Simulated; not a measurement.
**H₁₄NO₅+: geometry and frequencies at several levels**

Wanted for H₁₄NO₅+: geometry and frequencies at several levels. Charge +1.

Program: an electronic-structure code. Level of theory: the levels named in each step. These are calculated values, not measurements.

## 1. The system as given

Bond lengths: O1–H7 0.958 Å, O1–H8 0.970 Å, O2–H9 0.961 Å, O2–H10 0.960 Å, O3–H11 0.960 Å, O3–H12 0.959 Å, O4–H13 0.967 Å, O4–H14 0.959 Å, O5–H15 0.960 Å, O5–H16 0.959 Å, N6–H17 1.033 Å, N6–H18 1.042 Å, N6–H19 1.034 Å, N6–H20 1.035 Å. Angles: H7–O1–H8 108.0°, H9–O2–H10 107.0°, H11–O3–H12 107.2°, H13–O4–H14 107.7°, H15–O5–H16 107.2°, H17–N6–H18 110.2°, H17–N6–H19 109.8°, H17–N6–H20 109.8°, H18–N6–H19 109.2°, H18–N6–H20 106.5°, H19–N6–H20 111.2°.

Coordinates:

```xyz
20

O     0.1710   -0.1643    2.0461
O     0.4432   -2.9221    1.5972
O     1.9806    2.1389   -1.5428
O    -0.0322   -1.9346   -1.0961
O    -2.4499    2.2497   -0.5775
N    -0.1518    0.7185   -0.4910
H     0.6176    0.0981    2.8521
H     0.2671   -1.1244    1.9502
H     1.1824   -3.3850    2.0017
H    -0.3472   -3.4307    1.7941
H     2.3025    2.9870   -1.2288
H     2.4874    1.9152   -2.3252
H     0.2301   -2.3227   -0.2497
H     0.0431   -2.6165   -1.7659
H    -3.0629    2.2272    0.1607
H    -2.8018    2.8699   -1.2194
H     0.6424    1.2470   -0.8880
H     0.0060    0.5391    0.5227
H    -1.0258    1.2574   -0.6093
H    -0.2191   -0.2082   -0.9470
```

## 2. A rough first relaxation, PBE-D4/def2-SVP

File input.yaml:

```yaml
crystal:
  periodic: [false, false, false]
  atoms:
    - { symbol: O, position_ang: [0.171, -0.16432, 2.04608] }
    - { symbol: O, position_ang: [0.44319, -2.92207, 1.59719] }
    - { symbol: O, position_ang: [1.98055, 2.13894, -1.54278] }
    - { symbol: O, position_ang: [-0.03222, -1.93461, -1.09614] }
    - { symbol: O, position_ang: [-2.44988, 2.24967, -0.57751] }
    - { symbol: "N", position_ang: [-0.15182, 0.71851, -0.49102] }
    - { symbol: H, position_ang: [0.61758, 0.09814, 2.85209] }
    - { symbol: H, position_ang: [0.26706, -1.12445, 1.95016] }
    - { symbol: H, position_ang: [1.18243, -3.38501, 2.00167] }
    - { symbol: H, position_ang: [-0.34723, -3.43066, 1.79406] }
    - { symbol: H, position_ang: [2.3025, 2.98697, -1.22877] }
    - { symbol: H, position_ang: [2.48745, 1.91522, -2.32524] }
    - { symbol: H, position_ang: [0.23008, -2.32268, -0.24973] }
    - { symbol: H, position_ang: [0.0431, -2.61647, -1.76595] }
    - { symbol: H, position_ang: [-3.06289, 2.22724, 0.16068] }
    - { symbol: H, position_ang: [-2.80181, 2.86987, -1.2194] }
    - { symbol: H, position_ang: [0.64242, 1.24699, -0.88803] }
    - { symbol: H, position_ang: [0.00598, 0.53911, 0.52273] }
    - { symbol: H, position_ang: [-1.02583, 1.25741, -0.60926] }
    - { symbol: H, position_ang: [-0.21906, -0.20816, -0.94704] }
total_charge: 1
basis:
  gaussian: { orbitals: def2-SVP }
hamiltonian:
  xc: pbe
  dispersion: d4
relax:
  f_tol: 0.03
  max_steps: 200
```

Launch:

```sh
dft run input.yaml --threads 4 --pin off --max-ram 10240MiB --backend cpu --events-out ev --progress --plain --runs-dir out
```

The log of the run (excerpt; [...] marks lines left out):

```text
Warning: RAYON_NUM_THREADS=4 ignored (pool sized by the plan → 4); use --threads N
[...]
Functional definition: PBE
[...]
1699 factors; their error is unknown
[...]
mean field -11926.94049157 eV, -438.3069786947 hartree, gradient 8.2e-5 eV, S^2 0.000000; 0 other end points of the search recorded, 0 dependent functions left out
[...]
reference -11926.94053959 eV, -438.3069804594 hartree; 30, 30 occupied and 124, 124 virtual orbitals, 1699 factors
relax step   1: F+E_penalty+E_count = -11927.13236273 eV  Δ(F+E_penalty+E_count) = +0.000e0 eV  max|allowed force component| = 1.048e0 eV/Å  Δτ_max = 0.0000 Å  (26 SCF iters, accepted)
[...]
relax step   4: F+E_penalty+E_count = -11927.29248448 eV  Δ(F+E_penalty+E_count) = -1.928e-2 eV  max|allowed force component| = 1.092e-1 eV/Å  Δτ_max = 0.2000 Å  (31 SCF iters, accepted)
[...]
relax step   7: F+E_penalty+E_count = -11927.29980986 eV  Δ(F+E_penalty+E_count) = -1.619e-3 eV  max|allowed force component| = 3.202e-2 eV/Å  Δτ_max = 0.0405 Å  (26 SCF iters, accepted)
[...]
relax step  10: F+E_penalty+E_count = -11927.30324562 eV  Δ(F+E_penalty+E_count) = -1.502e-3 eV  max|allowed force component| = 4.605e-3 eV/Å  Δτ_max = 0.0434 Å  (27 SCF iters, accepted)
[...]
relax step  13: F+E_penalty+E_count = -11927.30419397 eV  Δ(F+E_penalty+E_count) = -2.535e-4 eV  max|allowed force component| = 4.015e-2 eV/Å  Δτ_max = 0.0340 Å  (26 SCF iters, accepted)
[...]
Atom 3 at     0.046301    -1.920987    -1.160838 Å, force    -0.006034    -0.009016    -0.004893 eV/Å
Atom 4 at    -2.426854     2.266557    -0.735767 Å, force    -0.012852     0.003125    -0.009269 eV/Å
Atom 5 at    -0.113397     0.717432    -0.391402 Å, force    -0.002313    -0.002813     0.000494 eV/Å
Atom 6 at     0.835162     0.145161     2.847931 Å, force    -0.000871     0.001192     0.000243 eV/Å
Atom 7 at     0.339961    -1.133505     2.106199 Å, force    -0.008346    -0.003110    -0.000258 eV/Å
Atom 8 at     1.254471    -3.360116     1.591643 Å, force    -0.002686    -0.001544    -0.000749 eV/Å
Atom 9 at    -0.256605    -3.456442     1.895153 Å, force     0.001211     0.004154    -0.000086 eV/Å
Atom 10 at     2.116826     3.131203    -1.391657 Å, force     0.001132    -0.012344    -0.000840 eV/Å
Atom 11 at     2.659631     1.859185    -2.065677 Å, force    -0.001302     0.002985     0.001579 eV/Å
Atom 12 at     0.124822    -2.416575    -0.310233 Å, force    -0.001863     0.002836    -0.000566 eV/Å
Atom 13 at    -0.551505    -2.454506    -1.715127 Å, force     0.006929     0.006870     0.005323 eV/Å
Atom 14 at    -3.001366     2.544183     0.001838 Å, force     0.004024    -0.003388    -0.018586 eV/Å
Atom 15 at    -3.006340     2.301916    -1.519445 Å, force     0.009479     0.001093     0.027133 eV/Å
Atom 16 at     0.689640     1.269605    -0.788006 Å, force    -0.000990     0.000924    -0.000297 eV/Å
Atom 17 at     0.046887     0.534875     0.641114 Å, force     0.000180    -0.001274    -0.000044 eV/Å
Atom 18 at    -1.014057     1.240499    -0.529370 Å, force     0.001493     0.001076    -0.000533 eV/Å
Atom 19 at    -0.150839    -0.241397    -0.839112 Å, force     0.000267     0.000818     0.000748 eV/Å
Dipole moment:    -0.096705    -0.253352    -0.005983 e Å
```

Wall time 60 s (4 threads of Intel Xeon at 2.50GHz (Skylake/Cascade Lake), shared host); peak memory 0.21 GiB.

The steps of the relaxation:

| step | E - E(step 1) (eV) | largest force component (eV/Å) |
| --- | --- | --- |
| 1 | 0.0000 | 1.0478 |
| 2 | -0.1186 | 0.5842 |
| 3 | -0.1408 | 0.2742 |
| 4 | -0.1601 | 0.1092 |
| 5 | -0.1658 | 0.0634 |
| 6 | -0.1654 | 0.2292 |
| 7 | -0.1674 | 0.0320 |
| 8 | -0.1681 | 0.2373 |
| 9 | -0.1694 | 0.1608 |
| 10 | -0.1709 | 0.0046 |
| 11 | -0.1713 | 0.0806 |
| 12 | -0.1716 | 0.0660 |
| 13 | -0.1718 | 0.0402 |
| 14 | -0.1719 | 0.0271 |

Step 1 is the start. Step 6 was tried and not accepted.

Before: Bond lengths: O1–H7 0.958 Å, O1–H8 0.970 Å, O2–H9 0.961 Å, O2–H10 0.960 Å, O3–H11 0.960 Å, O3–H12 0.959 Å, O4–H13 0.967 Å, O4–H14 0.959 Å, O5–H15 0.960 Å, O5–H16 0.959 Å, N6–H17 1.033 Å, N6–H18 1.042 Å, N6–H19 1.034 Å, N6–H20 1.035 Å. Angles: H7–O1–H8 108.0°, H9–O2–H10 107.0°, H11–O3–H12 107.2°, H13–O4–H14 107.7°, H15–O5–H16 107.2°, H17–N6–H18 110.2°, H17–N6–H19 109.8°, H17–N6–H20 109.8°, H18–N6–H19 109.2°, H18–N6–H20 106.5°, H19–N6–H20 111.2°.

After: Bond lengths: O1–H7 0.974 Å, O1–H8 0.988 Å, O2–H9 0.978 Å, O2–H10 0.978 Å, O3–H11 0.976 Å, O3–H12 0.975 Å, O4–H13 0.988 Å, O4–H14 0.974 Å, O5–H15 0.975 Å, O5–H16 0.975 Å, N6–H17 1.052 Å, N6–H18 1.061 Å, N6–H19 1.051 Å, N6–H20 1.059 Å. Angles: H7–O1–H8 105.2°, H9–O2–H10 104.3°, H11–O3–H12 104.1°, H13–O4–H14 105.3°, H15–O5–H16 104.3°, H17–N6–H18 110.0°, H17–N6–H19 110.1°, H17–N6–H20 110.0°, H18–N6–H19 110.1°, H18–N6–H20 105.1°, H19–N6–H20 111.4°.

## 3. Relaxation, PBE0-D4/def2-TZVP

File input.yaml:

```yaml
crystal:
  periodic: [false, false, false]
  atoms:
    - { symbol: O, position_ang: [0.17630701, -0.16410738, 2.20000487] }
    - { symbol: O, position_ang: [0.41025768, -2.88157772, 1.46906323] }
    - { symbol: O, position_ang: [2.10329596, 2.15823649, -1.32252209] }
    - { symbol: O, position_ang: [0.04630088, -1.92098722, -1.16083761] }
    - { symbol: O, position_ang: [-2.42685351, 2.26655718, -0.73576746] }
    - { symbol: "N", position_ang: [-0.11339687, 0.7174324, -0.39140169] }
    - { symbol: H, position_ang: [0.83516159, 0.1451606, 2.8479311] }
    - { symbol: H, position_ang: [0.33996124, -1.13350516, 2.10619937] }
    - { symbol: H, position_ang: [1.25447121, -3.36011595, 1.59164268] }
    - { symbol: H, position_ang: [-0.25660454, -3.45644198, 1.89515277] }
    - { symbol: H, position_ang: [2.11682569, 3.13120307, -1.39165657] }
    - { symbol: H, position_ang: [2.65963061, 1.85918488, -2.06567699] }
    - { symbol: H, position_ang: [0.12482157, -2.4165749, -0.31023259] }
    - { symbol: H, position_ang: [-0.55150464, -2.45450551, -1.71512711] }
    - { symbol: H, position_ang: [-3.00136623, 2.54418322, 0.00183786] }
    - { symbol: H, position_ang: [-3.00633976, 2.30191558, -1.51944492] }
    - { symbol: H, position_ang: [0.6896405, 1.26960485, -0.7880062] }
    - { symbol: H, position_ang: [0.04688731, 0.53487535, 0.64111388] }
    - { symbol: H, position_ang: [-1.01405685, 1.24049872, -0.52937046] }
    - { symbol: H, position_ang: [-0.15083883, -0.24139653, -0.83911207] }
total_charge: 1
basis:
  gaussian: { orbitals: def2-TZVP }
hamiltonian:
  xc: pbe0
  dispersion: d4
relax:
  f_tol: 0.004
  max_steps: 150
```

Launch:

```sh
dft run input.yaml --threads 4 --pin off --max-ram 10240MiB --backend cpu --events-out ev --progress --plain --runs-dir out
```

The log of the run (excerpt; [...] marks lines left out):

```text
Warning: RAYON_NUM_THREADS=4 ignored (pool sized by the plan → 4); use --threads N
[...]
Functional definition: PBE0
[...]
1526 factors; their error is unknown
[...]
mean field -11942.24187354 eV, -438.8692941105 hartree, gradient 5.5e-5 eV, S^2 0.000000; 0 other end points of the search recorded, 0 dependent functions left out
[...]
reference -11942.24191055 eV, -438.8692954704 hartree; 30, 30 occupied and 240, 240 virtual orbitals, 1526 factors
relax step   1: F+E_penalty+E_count = -11942.40497635 eV  Δ(F+E_penalty+E_count) = +0.000e0 eV  max|allowed force component| = 1.016e0 eV/Å  Δτ_max = 0.0000 Å  (27 SCF iters, accepted)
[...]
relax step   5: F+E_penalty+E_count = -11942.53895036 eV  Δ(F+E_penalty+E_count) = +3.339e-3 eV  max|allowed force component| = 4.471e-1 eV/Å  Δτ_max = 0.0713 Å  (29 SCF iters, rejected (line search))
[...]
Atom 10 at     2.174015     3.233030    -1.487174 Å, force     0.001314     0.000188    -0.000559 eV/Å
Atom 11 at     2.701022     1.963944    -2.171542 Å, force     0.000815     0.001043    -0.000131 eV/Å
Atom 12 at     0.052307    -2.465952    -0.261337 Å, force    -0.000390     0.000112     0.000068 eV/Å
Atom 13 at    -0.302353    -2.505135    -1.775031 Å, force    -0.000050    -0.000135     0.000126 eV/Å
Atom 14 at    -3.153776     2.395009    -0.015298 Å, force    -0.000206     0.000100    -0.000497 eV/Å
Atom 15 at    -2.872770     2.566784    -1.514547 Å, force    -0.000455     0.000312    -0.000014 eV/Å
Atom 16 at     0.691871     1.322822    -0.823319 Å, force    -0.000014    -0.000158     0.000236 eV/Å
Atom 17 at     0.117880     0.608017     0.605229 Å, force     0.000252     0.000172     0.000586 eV/Å
Atom 18 at    -0.967079     1.282411    -0.509837 Å, force     0.000430    -0.000190    -0.000039 eV/Å
Atom 19 at    -0.132435    -0.159336    -0.834430 Å, force    -0.000176    -0.000517    -0.000464 eV/Å
Dipole moment:     0.010924    -0.127778     0.063907 e Å
```

It took 3.1 min on 4 threads of Intel Xeon at 2.50GHz (Skylake/Cascade Lake), shared host; peak memory 0.75 GiB.

The steps of the relaxation:

| step | E - E(step 1) (eV) | largest force component (eV/Å) |
| --- | --- | --- |
| 1 | 0.0000 | 1.0158 |
| 2 | -0.0807 | 0.7921 |
| 3 | -0.1348 | 0.0638 |
| 4 | -0.1373 | 0.0297 |
| 5 | -0.1340 | 0.4471 |
| 6 | -0.1380 | 0.0093 |
| 7 | -0.1381 | 0.1227 |
| 8 | -0.1385 | 0.0443 |
| 9 | -0.1387 | 0.0018 |
| 10 | -0.1387 | 0.0353 |
| 11 | -0.1388 | 0.0203 |
| 12 | -0.1388 | 0.0068 |
| 13 | -0.1389 | 0.0076 |
| 14 | -0.1389 | 0.0076 |
| 15 | -0.1389 | 0.0053 |
| 16 | -0.1389 | 0.0038 |
| 17 | -0.1389 | 0.0025 |
| 18 | -0.1389 | 0.0020 |

Step 1 is the start. Step 5 was tried and not accepted.

Before: Bond lengths: O1–H7 0.974 Å, O1–H8 0.988 Å, O2–H9 0.978 Å, O2–H10 0.978 Å, O3–H11 0.976 Å, O3–H12 0.975 Å, O4–H13 0.988 Å, O4–H14 0.974 Å, O5–H15 0.975 Å, O5–H16 0.975 Å, N6–H17 1.052 Å, N6–H18 1.061 Å, N6–H19 1.051 Å, N6–H20 1.059 Å. Angles: H7–O1–H8 105.2°, H9–O2–H10 104.3°, H11–O3–H12 104.1°, H13–O4–H14 105.3°, H15–O5–H16 104.3°, H17–N6–H18 110.0°, H17–N6–H19 110.1°, H17–N6–H20 110.0°, H18–N6–H19 110.1°, H18–N6–H20 105.1°, H19–N6–H20 111.4°.

After: Bond lengths: O1–H7 0.959 Å, O1–H8 0.969 Å, O2–H9 0.963 Å, O2–H10 0.963 Å, O3–H11 0.961 Å, O3–H12 0.961 Å, O4–H13 0.969 Å, O4–H14 0.959 Å, O5–H15 0.961 Å, O5–H16 0.961 Å, N6–H17 1.032 Å, N6–H18 1.036 Å, N6–H19 1.032 Å, N6–H20 1.035 Å. Angles: H7–O1–H8 107.5°, H9–O2–H10 105.7°, H11–O3–H12 106.1°, H13–O4–H14 107.5°, H15–O5–H16 106.1°, H17–N6–H18 110.4°, H17–N6–H19 109.9°, H17–N6–H20 110.3°, H18–N6–H19 110.2°, H18–N6–H20 105.7°, H19–N6–H20 110.4°.

(Part 1 of 2 ends here.)
